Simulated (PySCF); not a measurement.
Grey tin (α-Sn), treated with Hartree–Fock (GTH pseudopotentials, Gaussian basis; PySCF).

The same calculation (at the measured cell, 34.059 Å³/atom) with different numerical settings; throughout: k mesh 2×2×2:

```
run  basis  gap on the mesh (eV)  total energy (eV/atom)
---  -----  --------------------  ----------------------
1       DZ                 6.859                -90.8686
2       TZ                 6.867                -90.9487
3       QZ                 6.888                -90.9871
```

In the column total energy (eV/atom) the first row differs from the last by +0.1185 and the next to last by +0.0384.

The last row is no converged limit: only the basis grows, and a 2×2×2 mesh is far too coarse for exact exchange in this crystal. The rows show the effect of the basis on this mesh, not the Hartree–Fock gap of bulk α-Sn.

Spin–orbit coupling is not included.
